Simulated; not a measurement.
A run for the program: R-CCSD(T)/def2-SVPD on CH4 (SMILES C) with ghost functions.

Input:
```yaml
crystal:
  periodic: [false, false, false]
  atoms:
    - {symbol: C, position_ang: [0.09232633, -0.02975535, 4.28168873]}
    - {symbol: H, position_ang: [0.47234201, -0.61881575, 3.44840563]}
    - {symbol: H, position_ang: [0.47132868, -0.43786234, 5.21756055]}
    - {symbol: H, position_ang: [0.42161516, 1.00351590, 4.17883260]}
    - {symbol: H, position_ang: [-0.99641112, -0.06640475, 4.28581169]}
basis:
  gaussian:
    orbitals: def2-SVPD
    ghost_atoms:
      - {symbol: Ge, position_ang: [-0.96600186, 1.13646228, 0.75836400]}
      - {symbol: I, position_ang: [0.21707571, -0.99698389, 0.05100314]}
      - {symbol: H, position_ang: [0.06753316, 2.02844844, 1.45395229]}
      - {symbol: H, position_ang: [-1.50920238, 1.79794611, -0.51394375]}
      - {symbol: H, position_ang: [-2.09978816, 0.74160661, 1.71023897]}
magnetization: {spin_polarized: false}
correlation: {method: ccsd_t, electrons: outside_noble_gas}
scf: {lower_state_search: off}
```

**Question.** What total energy does the run end on?

**Answer.** -40.3666 hartree (reference determinant -40.1700, T1 diagnostic 0.007).

**Question.** How many basis functions does it have, and what does it roughly cost on one machine?

**Answer.** 149 functions; very roughly 7 core-seconds.
